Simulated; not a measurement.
**One shape, several levels: CH2NSi (SMILES N#C[SiH2])**

Aim: a comparison of 6 runs (UB3LYP/STO-3G, UBHLYP/STO-3G, UPBE/STO-3G, UPBE0/STO-3G, UMP2/STO-3G, UCCSD(T)/STO-3G) of CH2NSi. 

The calculation is run with an electronic-structure code.

74 further runs of the same task are left out: 5 that didn't finish, 69 set aside as unsound or not needed.

**1. The molecule**

The species is CH2NSi (5 atoms), meant as a doublet with charge 0. SMILES: `N#C[SiH2]`. The C2–N1 distance was set to 1.732 Å, away from the relaxed value.

Bond lengths: N1–C2 1.732 Å, C2–Si3 1.830 Å, Si3–H4 1.480 Å, Si3–H5 1.480 Å. Angles: N1–C2–Si3 175.8°, C2–Si3–H4 109.4°, C2–Si3–H5 109.4°, H4–Si3–H5 114.2°.

**2. A single-point energy at UB3LYP/STO-3G (run 1)**

input.yaml reads:

```yaml
crystal:
  periodic: [false, false, false]
  atoms:
    - {symbol: N, position_ang: [1.279743, -1.516191, 2.006487]}
    - {symbol: C, position_ang: [0.565900, -0.625200, 0.703900]}
    - {symbol: Si, position_ang: [-0.092000, 0.267800, -0.751900]}
    - {symbol: H, position_ang: [-1.455400, -0.223000, -1.053700]}
    - {symbol: H, position_ang: [-0.010400, 1.726000, -0.511800]}
basis:
  gaussian: {orbitals: STO-3G}
magnetization: {spin_polarized: true, initial_magnetization: 1}
accuracy: high
hamiltonian: {xc: {name: B3LYP}}
```

Launch:

```sh
$ dft run input.yaml --threads 1 --pin off --max-ram 2610MiB --events-out events.jsonl --progress --plain --runs-dir runs
```

Log:

```text
Warning: RAYON_NUM_THREADS=1 ignored (pool sized by the plan → 1); use --threads N
Functional definition: B3LYP
  name "B3LYP"
  parameter a0 = 0.2
  parameter ax = 0.72
  parameter ac = 0.81
  exchange = (1 - a0 - ax)*slater_x + ax*b88_x + a0*exact_x
  correlation = (1 - ac)*vwn_rpa_c + ac*lyp_c
368 factors; integrals over basis functions are off by at most 8.7e-9 eV
mean field evaluation 1: about -10293.2652 eV, gradient 4.0e1 eV
mean field evaluation 2: about -10165.1347 eV, gradient 1.0e2 eV
mean field evaluation 4: about -10300.3253 eV, gradient 2.0e1 eV
mean field evaluation 8: about -10305.8714 eV, gradient 1.6e0 eV
mean field evaluation 16: about -10305.9079 eV, gradient 3.3e-3 eV
mean field evaluation 32: about -10304.9270 eV, gradient 1.8e-1 eV
mean field evaluation 64: about -10305.1610 eV, gradient 2.9e-1 eV
mean field -10305.90789986 eV, -378.7351297246 hartree, gradient 7.5e-8 eV, S^2 1.746821; 3 other end points of the search recorded, 0 dependent functions left out
reference -10305.90792728 eV, -378.7351307324 hartree; 15, 14 occupied and 6, 7 virtual orbitals, 368 factors
Total energy: -10305.90792728 eV, -378.7351307324 hartree
```

It took 5.7 s on 1 thread of Arm Neoverse V1, shared host; peak memory 0.13 GiB.

**3. The energy at UBHLYP/STO-3G (run 2)**

in.yaml reads:

```yaml
crystal:
  periodic: [false, false, false]
  atoms:
    - {symbol: "N", position_ang: [1.279743, -1.516191, 2.006487]}
    - {symbol: C, position_ang: [0.565900, -0.625200, 0.703900]}
    - {symbol: Si, position_ang: [-0.092000, 0.267800, -0.751900]}
    - {symbol: H, position_ang: [-1.455400, -0.223000, -1.053700]}
    - {symbol: H, position_ang: [-0.010400, 1.726000, -0.511800]}
basis:
  gaussian: {orbitals: STO-3G}
magnetization: {spin_polarized: true, initial_magnetization: 1}
hamiltonian: {xc: {name: BHLYP}}
accuracy: high
```

Launch:

```sh
$ dft run in.yaml --threads 1 --pin off --max-ram 2610MiB --events-out events.jsonl --progress --plain --runs-dir runs
```

Log:

```text
Warning: RAYON_NUM_THREADS=1 ignored (pool sized by the plan → 1); use --threads N
Functional definition: BHLYP
  name "BHLYP"
  parameter a = 0.5
  exchange = (1 - a)*b88_x + a*exact_x
  correlation = lyp_c
368 factors; integrals over basis functions are off by at most 8.7e-9 eV
mean field evaluation 1: about -10289.5876 eV, gradient 4.1e1 eV
mean field evaluation 2: about -10188.2699 eV, gradient 9.8e1 eV
mean field evaluation 4: about -10300.3649 eV, gradient 1.6e1 eV
mean field evaluation 8: about -10304.5066 eV, gradient 1.9e0 eV
mean field evaluation 16: about -10304.5936 eV, gradient 9.2e-3 eV
mean field evaluation 32: about -10303.6375 eV, gradient 7.7e-1 eV
mean field evaluation 64: about -10303.2652 eV, gradient 9.5e-3 eV
mean field -10304.59359413 eV, -378.6868298798 hartree, gradient 3.4e-8 eV, S^2 2.164758; 6 other end points of the search recorded, 0 dependent functions left out
reference -10304.59361297 eV, -378.6868305724 hartree; 15, 14 occupied and 6, 7 virtual orbitals, 368 factors
Total energy: -10304.59361297 eV, -378.6868305724 hartree
```

Wall time 7.8 s (1 thread of Arm Neoverse V1, shared host); peak memory 0.13 GiB.

Runs 3 to 5 aren't shown in full; the table further down has their settings and results.

**4. The energy at UCCSD(T)/STO-3G (run 6)**

molecule.yaml reads:

```yaml
crystal:
  periodic: [false, false, false]
  atoms:
    - symbol: "N"
      position_ang: [1.279743, -1.516191, 2.006487]
    - symbol: C
      position_ang: [0.565900, -0.625200, 0.703900]
    - symbol: Si
      position_ang: [-0.092000, 0.267800, -0.751900]
    - symbol: H
      position_ang: [-1.455400, -0.223000, -1.053700]
    - symbol: H
      position_ang: [-0.010400, 1.726000, -0.511800]
basis:
  gaussian: {orbitals: STO-3G}
magnetization: {spin_polarized: true, initial_magnetization: 1}
correlation: {method: ccsd_t, frozen_orbitals: {C: 1, H: 0, "N": 1, Si: 5}}
accuracy: high
scf: {omitted_lower_state_checks: [cluster_reference, increment]}
```

Launch:

```sh
$ dft run molecule.yaml --threads 1 --pin off --max-ram 2610MiB --events-out events.jsonl --progress --plain --runs-dir runs
```

Log:

```text
Warning: RAYON_NUM_THREADS=1 ignored (pool sized by the plan → 1); use --threads N
[... 14 lines left out ...]
7 core orbitals not correlated: weight in the atoms' cores, before any rotation towards them, 1.000 or more for the frozen orbitals, at most 0.000 for the correlated occupied ones
[... 56 lines left out ...]
Total energy: -10282.51701707 eV, -377.8755306371 hartree
Checks for a lower state left out: cluster_reference, increment
```

Wall time 0.58 s (1 thread of Arm Neoverse V1, shared host).

**5. All runs side by side**

| run | level | frozen core orbitals | energy (Eh) | ⟨S²⟩ | wall time |
| --- | --- | --- | --- | --- | --- |
| 1 | UB3LYP/STO-3G | – | -378.735131 | 1.747 | 5.7 s |
| 2 | UBHLYP/STO-3G | – | -378.686831 | 2.165 | 7.8 s |
| 3 | UPBE/STO-3G | – | -378.466678 | 1.348 | 2.7 s |
| 4 | UPBE0/STO-3G | – | -378.511565 | 1.905 | 7.5 s |
| 5 | UMP2/STO-3G | 7 | -377.809966 | 2.733 | 0.36 s |
| 6 | UCCSD(T)/STO-3G | 7 | -377.875531 | 2.733 | 0.58 s |

**6. Summary of results**

```
                                          quantity          value
                               run 6: total energy  -377.87553 Eh
run 6: correlation energy (7 core orbitals frozen)     -128.9 mEh
                             run 6: (T) correction      -3.19 mEh
          run 6: ⟨S²⟩ of the reference determinant          2.733
                              run 6: T1 diagnostic          0.067
```

In words: Totals of different functionals can't be ranked against each other. In runs 1, 2, 3, 4, 5, 6 the basis is minimal, so the values are rough. Spin contamination of the reference: run 5 ⟨S²⟩ = 2.73, run 6 ⟨S²⟩ = 2.73, run 2 ⟨S²⟩ = 2.16, run 4 ⟨S²⟩ = 1.91, run 1 ⟨S²⟩ = 1.75, run 3 ⟨S²⟩ = 1.35. Where it is this large, the reference is a mixture of spin states, and values that rest on it are in doubt. All runs together took 25 s, the longest 7.8 s.
